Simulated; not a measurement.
System: C2H5NO, charge 0, singlet. C2H5NO (SMILES C(=O)(N)C).
B3LYP-D3(BJ)/def2-TZVP minimum from the program:
```
C
O 1 1.2153
N 1 1.3630 2 122.17
H 3 1.0031 1 122.48 2 -179.93
H 3 1.0062 4 119.15 1 -179.86
C 1 1.5156 2 122.10 3 -179.96
H 6 1.0899 1 108.49 2 -57.77
H 6 1.0899 7 109.20 1 124.50
H 6 1.0900 7 107.54 8 118.34
```
Charge 0, spin multiplicity 1.

Atomisation energy term by term, kcal/mol (programs: the program). Open shells are spin-unrestricted; no spin-orbit coupling. Correlated methods leave the cores frozen. Rows without X2C or -DK are non-relativistic. CBS(X,Y): correlation extrapolated as X^-3, Hartree-Fock from the larger set. A bracket is a step between two methods taken in the basis named. '+ core + X2C': CCSD(T) terms for core correlation (cc-pwCVTZ) and scalar relativity (cc-pVTZ-DK). For partners of very few electrons the exact lower level stands in for a higher one.

```
term                                                basis  kcal/mol
-----------------------  --------------------------------  --------
Hartree-Fock                                      cc-pVQZ    607.49
CCSD correlation                     CBS(cc-pVTZ,cc-pVQZ)    241.49
(T)                                  CBS(cc-pVTZ,cc-pVQZ)     16.81
CCSDT(Q) - CCSD(T)                                cc-pVDZ      0.91
core correlation                                cc-pwCVTZ      3.38
scalar relativity                         X2C, cc-pVTZ-DK     -0.85
minus zero-point energy  B3LYP-D3(BJ)/def2-TZVP, harmonic    -45.90
sum: D0                                                       823.3
```
